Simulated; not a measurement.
Born–Oppenheimer molecular dynamics of C₃H₇FS (12 atoms, charge 0, multiplicity 1). It starts from a relaxed structure.

The calculation used an electronic-structure code, RKS PBE0-D4/STO-3G.

```yaml
ensemble: NVE (velocity Verlet)
time_step: 1 fs
steps_asked: 600
starting_velocities_drawn_for: 50 K
seed: 732598
```

First frame:

```xyz
12
Properties=species:S:1:pos:R:3
C -1.282 1.270 -0.199
S -0.720 0.524 1.352
C 0.852 -0.198 0.728
C 0.644 -1.321 -0.337
F 1.703 0.787 0.212
H -0.472 1.829 -0.688
H -1.673 0.532 -0.913
H -2.090 1.975 0.034
H 1.323 -0.662 1.628
H 0.167 -0.922 -1.241
H 0.011 -2.116 0.076
H 1.614 -1.752 -0.619
```

Problem. How far do the bonds stretch over the last three quarters of this one trajectory? (Pairs bonded in most of those frames.)

Solution. 
```tsv
bond	mean (Å)	spread (Å)	shortest	longest
C1–S2	1.811	0.012	1.79	1.83
C1–H6	1.099	0.008	1.08	1.12
C1–H7	1.099	0.008	1.08	1.12
C1–H8	1.097	0.010	1.08	1.12
S2–C3	1.839	0.007	1.82	1.86
C3–C4	1.563	0.008	1.54	1.58
C3–F5	1.401	0.006	1.39	1.41
C3–H9	1.117	0.006	1.11	1.13
C4–H10	1.097	0.004	1.09	1.11
C4–H11	1.097	0.003	1.09	1.10
C4–H12	1.098	0.003	1.09	1.10
```

Mean temperature of the second half: 25 K. The conserved energy stayed within 0.14 meV per atom of its start (net change 0.075 meV per atom), so the integration is sound. The temperature averaged 0.50 of the 50 K drawn at the start: a run that starts near a minimum puts about half its kinetic energy into the potential. A run of 0.6 ps of so small a system gives no equilibrium averages. Limits of this set-up: minimal basis.

Run time: 17 min on 1 thread of Arm Neoverse V1, with other jobs on the host, peak memory 0.089 GiB.
